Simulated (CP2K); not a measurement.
# PM6 run of AlNH3O (SMILES [NH2][Al][OH])

Aim: the vertical ionisation energy of AlNH3O at PM6, from 2 runs. 

The calculation is run with CP2K 2026.2.

4 further runs of the same task are left out: 3 that didn't finish, 1 set aside as unsound or not needed. Runs told in other sessions of the task aren't counted.

### Step 1. Starting point

AlNH3O: 6 atoms, total charge 0, spin state doublet. As SMILES, `[NH2][Al][OH]`. The coordinates come from a PBE0-D4/def2-TZVP relaxation. This is one conformer, not always the lowest.

Bond lengths: N1–Al2 1.769 Å, Al2–O3 1.705 Å, N1–H4 1.009 Å, N1–H5 1.006 Å, O3–H6 0.956 Å. Angles: N1–Al2–O3 116.1°, Al2–N1–H4 124.1°, Al2–N1–H5 125.0°, Al2–O3–H6 122.8°, H4–N1–H5 110.9°.

### Step 2. The energy at PM6

gas.inp

```
&GLOBAL
    PROJECT_NAME gas
    RUN_TYPE ENERGY
    PRINT_LEVEL MEDIUM
&END GLOBAL

&FORCE_EVAL
    METHOD QS
    &DFT
        MULTIPLICITY 2
        UNRESTRICTED_KOHN_SHAM T
        &QS
            METHOD PM6
            EPS_DEFAULT 1.0E-10
            &SE
                &COULOMB
                    CUTOFF [angstrom] 50
                    RC_RANGE [angstrom] 0
                &END COULOMB
                &EXCHANGE
                    CUTOFF [angstrom] 50
                    RC_RANGE [angstrom] 0
                &END EXCHANGE
            &END SE
        &END QS
        &POISSON
            PERIODIC NONE
            POISSON_SOLVER ANALYTIC
        &END POISSON
        &SCF
            SCF_GUESS ATOMIC
            EPS_SCF 1.0E-06
            MAX_SCF 50
            &OT
                MINIMIZER DIIS
                PRECONDITIONER FULL_ALL
            &END OT
            &OUTER_SCF
                EPS_SCF 1.0E-06
                MAX_SCF 8
            &END OUTER_SCF
        &END SCF
        &PRINT
            &MOMENTS
                PERIODIC F
                REFERENCE COM
                MAX_MOMENT 1
            &END MOMENTS
            &MO_CUBES
                NLUMO 3
                NHOMO -1
                WRITE_CUBE F
            &END MO_CUBES
            &HIRSHFELD OFF
            &END HIRSHFELD
        &END PRINT
    &END DFT
    &SUBSYS
        &CELL
            ABC 11.4 9.5 11
            PERIODIC NONE
        &END CELL
        &COORD
            UNIT bohr
            N     -1.7459180     0.4539122    -1.4377036
            Al     1.1247650     1.1362923     0.1336036
            O      2.2565220    -1.1687956     2.0809664
            H     -2.7104342    -1.1784332    -1.2419280
            H     -2.6356010     1.6281880    -2.6395695
            H      3.7902237    -0.9922952     3.0175147
        &END COORD
        &TOPOLOGY
            &CENTER_COORDINATES
            &END CENTER_COORDINATES
        &END TOPOLOGY
    &END SUBSYS
&END FORCE_EVAL
```

Run with:

```sh
$ OMP_NUM_THREADS=1 cp2k.psmp -i gas.inp > gas.out 2>&1
```

What it wrote:

```text
CP2K| version string:                                       CP2K version 2026.2
[...]
 GLOBAL| Method name                                                        CP2K
[...]
 GLOBAL| Run type                                                         ENERGY
[...]
                             - Atoms:                                          6
[...]
                             - Spherical basis functions:                     20
[...]
 Number of electrons:                                                          9
[...]
     1 OT DIIS     0.15E+00    0.0     0.18937205       -17.4801580156 -1.75E+01
[...]
    32 OT DIIS     0.15E+00    0.0     0.00000084       -20.6802469140 -1.42E-10
  *** SCF run converged in    32 steps ***
  Core-core repulsion energy [eV]:                            648.42855532503268
  Core Hamiltonian energy [eV]:                              -958.37967708081919
  Two-electron integral energy [eV]:                         -505.57403054056493
  Electronic energy [eV]:                                   -1211.16669235110157
  Total energy [eV]:                                         -562.73813702606890
  Atomic reference energy [eV]:                               561.58950888368031
  Heat of formation [kcal/mol]:                               -26.48799631725569
[...]
 SE_DIPOLE| Moment [Debye]         -0.46306184      -1.58216532       0.50596054
 SE_DIPOLE| Derivative [a.u.]       0.00000000       0.00000000       0.00000000
 *** WARNING in qs_scf_post_se.F:140 :: Printing of MO cube files not ***
 *** implemented for Semi-Empirical method.                           ***
 ENERGY| Total FORCE_EVAL ( QS ) energy [hartree]            -20.680246914031279
[...]
```

Wall time 1.4 s (1 thread of Intel Xeon Platinum 8488C (Sapphire Rapids), shared host); peak memory 0.19 GiB.

### Step 3. The singlet cation at the same level

qs.inp

```
&GLOBAL
 PROJECT_NAME qs
 RUN_TYPE ENERGY
 PRINT_LEVEL MEDIUM
&END GLOBAL

&FORCE_EVAL
 METHOD QS
 &DFT
  CHARGE 1
  &QS
   METHOD PM6
   EPS_DEFAULT 1.0E-10
   &SE
    &COULOMB
     CUTOFF [angstrom] 50
     RC_RANGE [angstrom] 0
    &END COULOMB
    &EXCHANGE
     CUTOFF [angstrom] 50
     RC_RANGE [angstrom] 0
    &END EXCHANGE
   &END SE
  &END QS
  &POISSON
   PERIODIC NONE
   POISSON_SOLVER ANALYTIC
  &END POISSON
  &SCF
   SCF_GUESS ATOMIC
   EPS_SCF 1.0E-06
   MAX_SCF 50
   &OT
    MINIMIZER DIIS
    PRECONDITIONER FULL_ALL
   &END OT
   &OUTER_SCF
    EPS_SCF 1.0E-06
    MAX_SCF 8
   &END OUTER_SCF
  &END SCF
  &PRINT
   &MOMENTS
    PERIODIC F
    REFERENCE COM
    MAX_MOMENT 1
   &END MOMENTS
   &MO_CUBES
    NLUMO 3
    NHOMO -1
    WRITE_CUBE F
   &END MO_CUBES
   &HIRSHFELD OFF
   &END HIRSHFELD
  &END PRINT
 &END DFT
 &SUBSYS
  &CELL
   ABC 11.4 9.5 11
   PERIODIC NONE
  &END CELL
  &COORD
   UNIT bohr
   N     -1.7459180     0.4539122    -1.4377036
   Al     1.1247650     1.1362923     0.1336036
   O      2.2565220    -1.1687956     2.0809664
   H     -2.7104342    -1.1784332    -1.2419280
   H     -2.6356010     1.6281880    -2.6395695
   H      3.7902237    -0.9922952     3.0175147
  &END COORD
  &TOPOLOGY
   &CENTER_COORDINATES
   &END CENTER_COORDINATES
  &END TOPOLOGY
 &END SUBSYS
&END FORCE_EVAL
```

Run with:

```sh
$ OMP_NUM_THREADS=1 cp2k.psmp -i qs.inp -o qs.out
```

What it wrote:

```text
CP2K| version string:                                       CP2K version 2026.2
[...]
 GLOBAL| Method name                                                        CP2K
[...]
 GLOBAL| Run type                                                         ENERGY
[...]
                             - Atoms:                                          6
[...]
                             - Spherical basis functions:                     20
[...]
 Number of electrons:                                                         16
[...]
     1 OT DIIS     0.15E+00    0.0     0.41405019       -17.0436250106 -1.70E+01
[...]
    38 OT DIIS     0.15E+00    0.0     0.00000073       -20.4129778463 -1.41E-11
  *** SCF run converged in    38 steps ***
  Core-core repulsion energy [eV]:                            648.42855532503268
  Core Hamiltonian energy [eV]:                              -934.66104104941928
  Two-electron integral energy [eV]:                         -538.46578021600214
  Electronic energy [eV]:                                   -1203.89393115742041
  Total energy [eV]:                                         -555.46537583238762
  Atomic reference energy [eV]:                               561.58950888368031
  Heat of formation [kcal/mol]:                               141.22587434754891
[...]
 SE_DIPOLE| Moment [Debye]         -2.09109012      -4.48992258       0.91523695
 SE_DIPOLE| Derivative [a.u.]       0.00000000       0.00000000       0.00000000
 *** WARNING in qs_scf_post_se.F:140 :: Printing of MO cube files not ***
 *** implemented for Semi-Empirical method.                           ***
 ENERGY| Total FORCE_EVAL ( QS ) energy [hartree]            -20.412977846349190
[...]
```

Wall time 1.2 s (1 thread of Intel Xeon Platinum 8488C (Sapphire Rapids), shared host); peak memory 0.19 GiB.

### Step 4. What came out

At PM6:

| quantity | value |
| --- | --- |
| doublet AlNH3O: total energy | -20.68025 Eh |
| doublet AlNH3O: dipole moment | 1.72 D |
| doublet AlNH3O: heat of formation | -26.5 kcal/mol |
| singlet cation: total energy | -20.41298 Eh |
| singlet cation: heat of formation | 141.2 kcal/mol |
| vertical ionisation energy (to the singlet cation) | 7.273 eV |

What this shows: Removing an electron at fixed nuclei costs 7.27 eV (702 kJ/mol). Only the singlet of the ionised species was computed; a triplet could lie lower.
